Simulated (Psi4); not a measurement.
Psi4 was given this input:
```
memory 2 GB

molecule {
0 4
C     0.10210539    0.67520826    0.00485216
C     1.34731481    1.04507097    0.01187153
Cl   -0.73486159   -0.75123729   -0.00767688
H     2.19266263    0.35806744    0.01041576
H     1.60346329    2.09129104    0.01974902
}

set {
  basis sto-3g
  reference uhf
}

energy('mp2')
print_variables()
```

Question: What does this run give for the number of basis functions, MP2 correlation energy?

Answer: 
```
Item                            Value
-------------------------  ----------
number of basis functions          21
MP2 correlation energy     -0.0598 Eh
```

The input sets a quartet, which is an excited state of this radical (C₂H₂Cl): its ground state is a doublet. The correlation energy belongs to the quartet solution on which the SCF converged.
